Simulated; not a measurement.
**CH₆BCl (built from SMILES BCl.C): a barrier at many levels of theory**

How high is the barrier of this step (B1–C6 formed, Cl2–H5 formed, B1–Cl2 broken, H5–C6 broken), and how far do cheaper methods land from CCSD(T)?

Method: single points in def2-TZVPP on PBE0-D4/def2-TZVP structures; program: unnamed code, Gaussian basis.

Levels: SPW92, PBE-D4, BLYP-D4, r2SCAN-D4, B97M-V, PBE0-D4, B3LYP-D4, r2SCAN0-D4, BHLYP-D4, CAM-B3LYP-D4, wB97X-V, wB97M-V, B2PLYP, PBE-QIDH, RPA on PBE, Hartree-Fock, MP2, CCSD, CCSD(T). The reference is CCSD(T) at the basis limit, from triple and quadruple zeta. Zero-point energies come from PBE0-D4 vibrations.

Cores are frozen in the correlated methods. B3LYP uses VWN-RPA correlation. B2PLYP carries no dispersion term here.

81 further runs of the same task are left out: 1 that didn't finish, 80 set aside as unsound or not needed.

### Step 1. The three structures

Charge 0, multiplicity 1. The folders r, ts and p hold the start, the saddle and the end; their coordinates stand in the first inputs.

| pair | r (Å) | ts (Å) | p (Å) |
| --- | --- | --- | --- |
| B1–C6 | 3.412 | 1.685 | 1.561 |
| Cl2–H5 | 3.281 | 1.498 | 1.281 |
| B1–Cl2 | 1.735 | 2.128 | 2.684 |
| H5–C6 | 1.090 | 1.480 | 2.999 |

### Step 2. SPW92/def2-TZVPP

The input, r/in.yaml:

```yaml
crystal:
  periodic: [false, false, false]
  atoms:
    - {symbol: B, position_ang: [-0.714606, 0.147583, -1.734424]}
    - {symbol: Cl, position_ang: [0.548339, 1.065728, -2.490816]}
    - {symbol: H, position_ang: [-0.644349, -1.039748, -1.772143]}
    - {symbol: H, position_ang: [-1.610629, 0.741249, -1.223716]}
    - {symbol: H, position_ang: [1.038729, 0.356165, 0.674680]}
    - {symbol: C, position_ang: [0.484248, -0.182604, 1.443073]}
    - {symbol: H, position_ang: [0.267969, 0.491916, 2.270849]}
    - {symbol: H, position_ang: [1.083324, -1.020023, 1.799164]}
    - {symbol: H, position_ang: [-0.453124, -0.560265, 1.033431]}
basis:
  gaussian: {orbitals: def2-TZVPP}
hamiltonian: {xc: lda}
```

The input, ts/in.yaml:

```yaml
crystal:
  periodic: [false, false, false]
  atoms:
    - {symbol: B, position_ang: [-0.511887, -0.065791, -0.682816]}
    - {symbol: Cl, position_ang: [1.014761, 1.057821, -1.650400]}
    - {symbol: H, position_ang: [-0.488020, -1.104111, -1.263329]}
    - {symbol: H, position_ang: [-1.446094, 0.670356, -0.714974]}
    - {symbol: H, position_ang: [0.770765, 0.503305, -0.280650]}
    - {symbol: C, position_ang: [0.142219, -0.190375, 0.865344]}
    - {symbol: H, position_ang: [0.202299, 0.709222, 1.480929]}
    - {symbol: H, position_ang: [1.028219, -0.811440, 1.011173]}
    - {symbol: H, position_ang: [-0.712362, -0.768988, 1.234823]}
basis:
  gaussian: {orbitals: def2-TZVPP}
hamiltonian: {xc: lda}
```

The input, p/in.yaml:

```yaml
crystal:
  periodic: [false, false, false]
  atoms:
    - {symbol: B, position_ang: [-0.760213, -0.264916, -0.472190]}
    - {symbol: Cl, position_ang: [1.128366, 1.146060, -1.755212]}
    - {symbol: H, position_ang: [-0.639792, -1.169512, -1.248424]}
    - {symbol: H, position_ang: [-1.579724, 0.576575, -0.708788]}
    - {symbol: H, position_ang: [1.863740, 1.233462, -0.710385]}
    - {symbol: C, position_ang: [-0.089217, -0.337887, 0.935350]}
    - {symbol: H, position_ang: [0.029998, 0.624252, 1.439190]}
    - {symbol: H, position_ang: [0.848681, -0.897253, 0.970199]}
    - {symbol: H, position_ang: [-0.801940, -0.910782, 1.550360]}
basis:
  gaussian: {orbitals: def2-TZVPP}
hamiltonian: {xc: lda}
```

Each run has its own folder and the same command.

The run is started by

```console
$ dft run in.yaml --threads 2 --pin off --events-out ev --progress --plain --max-ram 4352MiB
```

After this run come: PBE-D4/def2-TZVPP; BLYP-D4/def2-TZVPP; r2SCAN-D4/def2-TZVPP; B97M-V/def2-TZVPP; PBE0-D4/def2-TZVPP; B3LYP-D4/def2-TZVPP; r2SCAN0-D4/def2-TZVPP; BHLYP-D4/def2-TZVPP; CAM-B3LYP-D4/def2-TZVPP; wB97X-V/def2-TZVPP; wB97M-V/def2-TZVPP; B2PLYP/def2-TZVPP; PBE-QIDH/def2-TZVPP; RPA on PBE/def2-TZVPP; CCSD(T)/def2-TZVPP; MP2/def2-QZVPP; Vibrations of the start structure; Vibrations of the end structure.

Before running it: what results should come out? Wanted: barrier, CCSD(T)/CBS; reverse barrier, CCSD(T)/CBS; step energy, CCSD(T)/CBS; barrier with zero-point energy; step energy with zero-point energy; imaginary mode at the saddle; largest T1 diagnostic.

As calculated:

| quantity | value |
| --- | --- |
| barrier, CCSD(T)/CBS | 40.0 kcal/mol |
| reverse barrier, CCSD(T)/CBS | 17.5 kcal/mol |
| step energy, CCSD(T)/CBS | +22.5 kcal/mol |
| barrier with zero-point energy | 39.1 kcal/mol |
| step energy with zero-point energy | +21.3 kcal/mol |
| imaginary mode at the saddle | 851i cm⁻¹ |
| largest T1 diagnostic | 0.010 |

In words: The functionals run from B3LYP-D4, off by -0.1 kcal/mol, to SPW92, off by -19.9 kcal/mol, against CCSD(T)/CBS. Mean unsigned error by rung: LDA 19.9, GGA 6.0, meta-GGA 3.5, hybrid 3.8, range-separated hybrid 0.7, double hybrid 2.0 kcal/mol. PBE-D4 gives a barrier 9.8 kcal/mol too low, outside chemical accuracy (1 kcal/mol). Every functional without exact exchange puts the barrier too low, the usual mark of self-interaction error, which favours the spread-out density of a saddle. The barrier rises with the share of exact exchange, from BLYP-D4 through B3LYP-D4 to BHLYP-D4 (-2.3, -0.1, +4.8 kcal/mol). Hartree-Fock, with no correlation, is off by +19.6 kcal/mol. Zero-point motion lowers the barrier by 0.9 kcal/mol. The start and the end structure keeps an imaginary mode: no true minimum.

Run times: 136 of the runs behind this (inputs of 2 to 9 atoms) took 0.15 to 81 s of wall time each (median 1.9 s), on 2 threads of Arm Neoverse V1. Of these: PBE-D4/def2-TZVPP (7 runs, 2 to 9 atoms), 0.2 to 1.9 s each; PBE0-D4/def2-TZVPP (7 runs, 2 to 9 atoms), 0.25 to 2.8 s each; r2SCAN-D4/def2-TZVPP (7 runs, 2 to 9 atoms), 0.6 to 4.1 s each; wB97X-V/def2-TZVPP (7 runs, 2 to 9 atoms), 0.65 to 7.5 s each; CCSD(T)/def2-TZVPP (7 runs, 2 to 9 atoms), 0.3 to 39 s each; PBE0-D4/def2-TZVP (2 runs, 9 atoms), 34 to 39 s each. This isn't a like-for-like benchmark. The hosts were shared, and the program was a development build.
